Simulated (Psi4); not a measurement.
# BH2Cl (SMILES BCl) at wB97M-V/pcseg-1 (sweep point 2)

What is the energy change on altering one bond length of BH2Cl at wB97M-V/pcseg-1 (sweep point 2)? 

Program for the calculation: Psi4 1.11.

### 1 The system as given

BH2Cl has 4 atoms, charge 0, and is taken as a singlet. As SMILES, `BCl`. Geometry: relaxed at PBE0-D4/def2-TZVP.

Bond lengths: B1–Cl2 1.733 Å, B1–H3 1.190 Å, B1–H4 1.190 Å. Angles: Cl2–B1–H3 118.1°, Cl2–B1–H4 118.1°, H3–B1–H4 123.7°.

### 2 A single-point energy at wB97M-V/pcseg-1 (sweep point 2)

Contents of input.dat:

```
memory 1600 MB

molecule {
  0 1
  B     -0.116700     0.021700    -0.075300
  Cl     1.365000    -0.395300     0.721200
  H     -1.106200    -0.559500     0.240400
  H     -0.086600     0.872800    -0.906600
  symmetry c1
}

set puream true
set scf_type pk
set dft_radial_points 99
set dft_spherical_points 590

result, w = energy('wb97m-v/pcseg-1', return_wfn=True)
```

The run is started by

```console
$ psi4 -n 1 input.dat output.dat
```

output.dat:

```text
[...]
  Running in c1 symmetry.
[...]
  Nuclear repulsion =   37.783015982108225
[...]
  Multiplicity = 1
[...]
  Nalpha       = 12
  Nbeta        = 12
[...]
    Number of basis functions: 42
[...]
   @RKS iter   1:  -486.18003413165775   -4.36827e-01   2.81539e-03 DIIS/ADIIS
[...]
   @RKS iter   8:  -486.19116758256314   -6.35521e-09   1.64168e-07 DIIS
[...]
    Orbital Energies [Eh]
    ---------------------
    Doubly Occupied:
       1A   -101.857226     2A     -9.645563     3A     -7.355277
       4A     -7.351495     5A     -7.348449     6A     -6.971470
       7A     -0.972307     8A     -0.634719     9A     -0.514031
      10A     -0.501733    11A     -0.460427    12A     -0.403102
[...]
  @RKS Final Energy:  -486.19116758256314
   => Energetics <=
    Nuclear Repulsion Energy =             37.7830159821082248
    One-Electron Energy =                -744.2990322373369736
    Two-Electron Energy =                 245.2574014032423975
    DFT Exchange-Correlation Energy =     -25.0325127902920208
    Empirical Dispersion Energy =           0.0000000000000000
    VV10 Nonlocal Energy =                  0.0999600597152840
    Total Energy =                       -486.1911675825631391
[...]
 Multipole Moments:
 ------------------------------------------------------------------------------------
     Multipole            Electronic (a.u.)      Nuclear  (a.u.)        Total (a.u.)
 ------------------------------------------------------------------------------------
 L = 1.  Multiply by 2.5417464519 to convert [e a0] to [Debye]
 Dipole X            :          1.9985793           -2.2620037           -0.2634244
 Dipole Y            :         -0.5623241            0.6365030            0.0741789
 Dipole Z            :          1.0741798           -1.2158337           -0.1416539
 Magnitude           :                                                    0.3081570
[...]
```

Run time: 32 s. Hardware: 1 thread of AMD EPYC 7R43 (Zen 3), shared host; peak memory 0.84 GiB.

### 3 The distorted shape

Contents of bclh2.in:

```
memory 1600 MB

molecule mol {
  0 1
  B      0.378053     0.312302    -0.233151
  Cl     1.859753    -0.104698     0.563349
  H     -1.106200    -0.559500     0.240400
  H      0.408153     1.163402    -1.064451
  symmetry c1
}

set globals {
  reference rks
  puream true
  scf_type pk
  dft_radial_points 99
  dft_spherical_points 590
}

e, wfn = energy("wb97m-v/pcseg-1", return_wfn=True)
```

The run is started by

```console
$ psi4 -n 1 bclh2.in bclh2.out
```

bclh2.out:

```text
[...]
  Running in c1 symmetry.
[...]
  Nuclear repulsion =   36.405504708380413
[...]
  Multiplicity = 1
[...]
  Nalpha       = 12
  Nbeta        = 12
[...]
    Number of basis functions: 42
[...]
   @RKS iter   1:  -486.11361466623475   -4.91037e-01   2.44002e-03 DIIS/ADIIS
[...]
   @RKS iter   8:  -486.12155373246532   -4.13735e-09   2.33050e-07 DIIS
[...]
    Orbital Energies [Eh]
    ---------------------
    Doubly Occupied:
       1A   -101.873246     2A     -9.661156     3A     -7.371041
       4A     -7.366896     5A     -7.364118     6A     -7.020116
       7A     -0.986383     8A     -0.631038     9A     -0.522000
      10A     -0.472977    11A     -0.472701    12A     -0.377562
[...]
  @RKS Final Energy:  -486.12155373246532
   => Energetics <=
    Nuclear Repulsion Energy =             36.4055047083804126
    One-Electron Energy =                -741.2529690932726680
    Two-Electron Energy =                 243.5630878508890191
    DFT Exchange-Correlation Energy =     -24.9370241720596866
    Empirical Dispersion Energy =           0.0000000000000000
    VV10 Nonlocal Energy =                  0.0998469735976821
    Total Energy =                       -486.1215537324653155
[...]
 Multipole Moments:
 ------------------------------------------------------------------------------------
     Multipole            Electronic (a.u.)      Nuclear  (a.u.)        Total (a.u.)
 ------------------------------------------------------------------------------------
 L = 1.  Multiply by 2.5417464519 to convert [e a0] to [Debye]
 Dipole X            :          2.8348150           -2.7257587            0.1090563
 Dipole Y            :         -0.1334460            0.3641082            0.2306623
 Dipole Z            :          0.8688076           -1.0678726           -0.1990650
 Magnitude           :                                                    0.3236127
[...]
```

Wall time 30 s (1 thread of AMD EPYC 7R43 (Zen 3), shared host); peak memory 0.84 GiB.

### 4 Results

Level: wB97M-V/pcseg-1 (sweep point 2).

```
                                                         quantity          value
                                        first shape: total energy  -486.19117 Eh
                                       first shape: dipole moment         0.78 D
                                         first shape: HOMO energy      -10.97 eV
                                         first shape: LUMO energy        0.20 eV
                                       first shape: HOMO–LUMO gap       11.17 eV
                                    distorted shape: total energy  -486.12155 Eh
                                   distorted shape: dipole moment         0.82 D
                                     distorted shape: HOMO energy      -10.27 eV
                                     distorted shape: LUMO energy       -0.07 eV
                                   distorted shape: HOMO–LUMO gap       10.20 eV
energy change with the B1–H3 bond stretched from 1.190 to 1.785 Å       1.894 eV
```

**Reading.** With the B1–H3 bond stretched from 1.190 to 1.785 Å the energy rises by 1.89 eV (183 kJ/mol). The first shape isn't relaxed at this level, so the change isn't measured from a minimum.
